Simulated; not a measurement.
Candidates: fcc Rh, bcc Nb, hcp Mg, fcc Cu, bcc V, hcp Zn. Level: r²SCAN (PAW).

The program's runs of these crystals have no spin polarisation. Meta-GGAs and exact exchange favour moments, which can bear on fcc Rh, bcc V.

Free atoms are spin-polarised, in the lowest state found; at levels without +SOC their spin–orbit coupling is left out. Each level is taken at its own relaxed cell. The program's density-functional and Hartree–Fock values are scalar-relativistic unless marked +SOC, with PAW data made under PBE.

Task: Order them by their cohesive energy at this level, smallest first.

Result: hcp Zn (1.47 eV/atom), hcp Mg (1.71 eV/atom), fcc Cu (3.89 eV/atom), bcc V (4.67 eV/atom), fcc Rh (5.44 eV/atom), bcc Nb (6.43 eV/atom)

The program is a code for electronic structure.
